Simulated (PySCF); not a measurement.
Isomers of C8H11N, one GFN2-xTB conformer each. Single-point energies are computed at PBE0/pcSseg-1 (PySCF, gas phase, no added dispersion term), electronic only.

```csv
SMILES,GFN2-xTB relative energy (kJ/mol)
CNCc1ccccc1,49.8
CC1CC(=CCC#N)C1,163.2
CN(C)c1ccccc1,15.7
CCCc1cccnc1,2.5
CCCc1ccccn1,0.0
```

Conformers: `[CH3:1][NH:2][CH2:3][c:4]1[cH:5][cH:6][cH:7][cH:8][cH:9]1` with C1–N2–C3–C4 176°, N2–C3–C4–C5 64°; `[CH3:1][CH:2]1[CH2:3][C:4](=[CH:5][CH2:6][C:7]#[N:8])[CH2:9]1` with C4–C5–C6–C7 -106°; `[CH3:1][CH2:2][CH2:3][c:4]1[cH:5][cH:6][cH:7][n:8][cH:9]1` with C1–C2–C3–C4 180°, C2–C3–C4–C5 89°; `[CH3:1][CH2:2][CH2:3][c:4]1[cH:5][cH:6][cH:7][cH:8][n:9]1` with C1–C2–C3–C4 -66°, C2–C3–C4–C5 -75°.

Task: What does PBE0/pcSseg-1 give for the same structures?

Result: 
```tsv
SMILES	PBE0/pcSseg-1 E (Eh)	PBE0/pcSseg-1 (kJ/mol)	GFN2-xTB (kJ/mol)	point group
CCCc1ccccn1	-365.74161	0.0	0.0	C1
CCCc1cccnc1	-365.73975	4.9	2.5	C1
CNCc1ccccc1	-365.72874	33.8	49.8	C1
CN(C)c1ccccc1	-365.72779	36.3	15.7	Cs
CC1CC(=CCC#N)C1	-365.67679	170.2	163.2	C1
```

Both levels put the same isomer lowest; measured from each level's own lowest isomer, the values differ by up to 20.6 kJ/mol (CN(C)c1ccccc1: 15.7 against 36.3). As drawn, the lowest has an aromatic ring, which the highest lacks; the highest has a four-membered ring, a C≡N group and a C=C bond outside aromatic rings, which the lowest lacks. Neighbours about 10 kJ/mol apart or less (CCCc1ccccn1 and CCCc1cccnc1; CNCc1ccccc1 and CN(C)c1ccccc1) can change places with a better method, another conformer or zero-point energy.

Task: Which frontier levels, dipoles and rotational constants go with these structures?

Result: 
| SMILES | HOMO (eV, PBE0/pcSseg-1) | LUMO (eV) | dipole (D) | A, B, C (MHz) |
| --- | --- | --- | --- | --- |
| CCCc1ccccn1 | -7.24 | -0.64 | 1.87 | 3370, 1118, 1003 |
| CCCc1cccnc1 | -7.23 | -0.65 | 2.51 | 4490, 881.6, 791.1 |
| CNCc1ccccc1 | -6.43 | -0.17 | 0.98 | 4509, 899.4, 795.5 |
| CN(C)c1ccccc1 | -5.53 | 0.13 | 2.07 | 3550, 1238, 931.0 |
| CC1CC(=CCC#N)C1 | -7.37 | -0.20 | 4.45 | 3727, 765.9, 720.9 |

Cost: 5 timed runs behind this (PBE0/pcSseg-1 NMR shielding; inputs of 20 atoms) took 37 to 62 s of wall time each (median 40 s), on one thread of Arm Neoverse N1 (where recorded). Some hosts were shared, so the times are rough.
